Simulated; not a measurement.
**Molecular dynamics of BFH3Si**

The input (input.yaml):

```yaml
crystal:
  periodic: [false, false, false]
  atoms:
    - { symbol: F, position_ang: [-0.544895, -2.322339, 0.58509] }
    - { symbol: B, position_ang: [0.272236, -1.301057, 0.646576] }
    - { symbol: Si, position_ang: [0.064644, 0.550017, -0.174207] }
    - { symbol: H, position_ang: [-1.177926, 0.803933, -0.958351] }
    - { symbol: H, position_ang: [1.247529, 0.752501, -1.052071] }
    - { symbol: H, position_ang: [0.138412, 1.516935, 0.952973] }
magnetization:
  spin_polarized: true
  initial_magnetization: 1
basis:
  gaussian: { orbitals: cc-pVDZ }
hamiltonian:
  xc: { name: BHLYP }
  dispersion: d4
md:
  timestep: 4.0
  n_steps: 40
  ensemble: nvt_langevin
  temperature: 200.0
  initial_velocities: maxwell_boltzmann
  seed: 562214
  friction: 0.01
```

Command:

```bash
$ dft run input.yaml --threads 1 --pin off --max-ram 2048MiB --backend cpu --events-out ev --progress --plain --runs-dir out
```

It starts from a relaxed structure.

Output, in part (step lines, the closing report, with atoms numbered from 0):

```
md step     0: t =     0.00 fs  T =   166.7 K  F+E_penalty+E_count = -11317.20579412 eV  E_kin = 0.129260 eV  (41 SCF iters)
[... lines left out ...]
Total energy: -11311.27922399 eV, -415.6818444211 hartree
Atom 0 at    -0.256714    -2.841188     0.596052 Å, force     0.125355    -0.646427     0.231020 eV/Å
Atom 1 at    -0.181316    -1.581586     0.506898 Å, force    -0.278364     0.963096    -0.525167 eV/Å
Atom 2 at    -0.295035     0.333520     0.214873 Å, force     0.156249    -0.471285     0.256194 eV/Å
Atom 3 at    -4.359652     1.674479    -8.175714 Å, force     0.000014    -0.000010     0.000033 eV/Å
Atom 4 at    14.031936     6.185129     1.658547 Å, force    -0.000004     0.000001     0.000003 eV/Å
Atom 5 at     0.033042     0.207455     1.719697 Å, force    -0.003250     0.154624     0.037918 eV/Å
Dipole moment:     0.018129    -0.296091     0.047288 e Å
```

The steps, from the saved trajectory:

```tsv
time (fs)	T (K)	potential energy less start (eV)
0	167	0.000
4	164	0.087
8	159	0.116
12	164	0.082
16	106	0.192
20	117	0.135
24	176	0.116
28	125	0.253
32	240	0.155
36	271	0.196
40	175	0.466
44	314	0.369
48	317	0.488
52	262	0.904
56	478	0.775
60	280	0.964
64	409	0.893
68	518	0.705
72	362	0.554
76	297	0.448
80	398	0.751
84	339	0.824
88	301	0.315
92	249	0.438
96	373	0.773
100	319	0.729
104	610	0.215
108	1168	1.352
112	4243	2.472
116	2771	3.773
120	2894	4.366
124	2063	4.955
128	3201	3.850
132	4574	6.106
136	23106	6.196
140	20874	6.249
144	19631	6.159
148	18394	6.120
152	17072	6.059
156	15761	6.020
160	14912	5.927
```

All steps were run. The temperature shot up to 23000 K, far beyond the bath's, so the integration failed: the time step of 4 fs is too long for the fastest motions that this run met, and the later frames carry no physical meaning.

Parted: Si3–H4 1.49 → 9.42 Å, Si3–H5 1.49 → 15.54 Å. It ends as BFHSi + H + H. Pairs count as bonded within 1.25 times the sum of covalent radii (0.12 Å more for H–H).

Last frame:

```xyz
6
Properties=species:S:1:pos:R:3
F -0.257 -2.841 0.596
B -0.181 -1.582 0.507
Si -0.295 0.334 0.215
H -4.360 1.675 -8.176
H 14.032 6.185 1.659
H 0.033 0.207 1.720
```

The run took 65 s on 1 thread of Intel(R) Xeon(R) 6975P-C (Granite Rapids), on a shared host, peak memory 0.16 GiB.
